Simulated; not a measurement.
The same path of AlH$_{5}$NS (8 atoms, charge 1, multiplicity 1) was run 3 times with different band settings. Lost on the way: N1–H5, Al2–H7. Made: H5–H7.

These are results of RKS PBE-D4/def2-SVP, not measurements.

Relaxed end points:

```xyz
8
Properties=species:S:1:pos:R:3
N -0.641 1.062 -0.304
Al 0.626 -0.499 -0.190
S 0.009 -1.663 1.510
H -1.207 1.053 -1.173
H -0.150 1.976 -0.314
H -1.320 1.109 0.478
H 1.690 -0.442 -1.345
H 0.992 -2.597 1.338
```

```xyz
8
Properties=species:S:1:pos:R:3
N -1.205 0.858 -0.201
Al 0.043 -0.316 0.109
S 1.069 -2.049 0.829
H -1.066 1.827 -0.511
H 1.739 0.341 -0.896
H -2.197 0.696 0.008
H 1.175 0.600 -1.382
H 0.441 -1.957 2.043
```

Common settings: spring 5.0 eV/Å²; optimiser quadratic models (default); start path through a guess of the saddle point; force threshold 0.05 eV/Å; end points relaxed.

| run | movable images | climbing image | iteration limit |
| --- | --- | --- | --- |
| 1 | 7 | yes | 60 |
| 2 | 7 | yes | 10 |
| 3 | 8 | no | 60 |

Q: What does each run give, and how far can it be trusted?

A: Run 1: converged after 31 iterations, highest image 2.096 eV above the first end. Beside the main top the profile has a ripple of under 15 meV (maxima at images 3, 7), which may be a very shallow well or noise. Neighbouring images differ by up to 1.6 eV, so the band resolves the path poorly. A vibrational analysis at the climbing image gives one clearly imaginary mode, 932i cm⁻¹: a first-order saddle point.
Run 2: not converged after 10 iterations, highest image 2.202 eV above the first end. The band didn't meet its force threshold, so its energies are provisional: the largest band force was still 2.05 eV/Å, and over the last iterations the top moved between 1.94 and 2.20 eV.
Run 3: converged after 58 iterations, highest image 1.699 eV above the first end. No image climbed, so the highest image needn't sit at the top of the path.
The orbitals stay closed-shell, which can raise the energy where a bond breaks towards radicals; this wasn't checked here. Limits of this set-up: the dipole of an ion depends on the origin.

Cost: 6 timed runs behind this (1 unconverged or failed) lasted 22 s to 12 min of wall time each (median 98 s), on one thread of Arm Neoverse V2. Among them: PBE-D4/def2-SVP vibrational analysis, 48 s; PBE-D4/def2-SVP relaxation (2 runs, 8 atoms), 22 to 83 s each; PBE-D4/def2-SVP path search (2 runs, 8 atoms), 5.6 to 12 min each. Launch command: `dft run input.yaml --threads 1 --pin off --max-ram 2048MiB --backend cpu --events-out ev --progress --plain --runs-dir out`. This isn't a like-for-like benchmark. The hosts were shared, so the times are rough. The program was a development build.
